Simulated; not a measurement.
System: BH3, charge 0, multiplicity 1. 
Structure (B3LYP-D3(BJ)/def2-TZVP minimum search):
```
B
H 1 1.1893
H 1 1.1893 2 120.00
H 1 1.1893 2 120.00 3 180.00
```

Basis-set convergence of Hartree-Fock and CCSD(T) correlation energies (hartree) with the program. Cores are frozen in the correlated levels unless marked. No spin-orbit coupling. No relativistic terms.

```tsv
basis	functions	E(HF)	E(corr, CCSD(T))
def2-SVPD	44	-26.37081	-0.12145
def2-TZVPPD	88	-26.40070	-0.13785
def2-QZVPPD	162	-26.40237	-0.14277
```

Extrapolating the two largest sets (X = 3 and 4) as X^-3: E(corr) = (64·(-0.14277) - 27·(-0.13785))/37 = -0.1464 Eh, an estimate of the basis-set limit. The largest set recovers 97.5 % of it, the smallest 83.0 %.
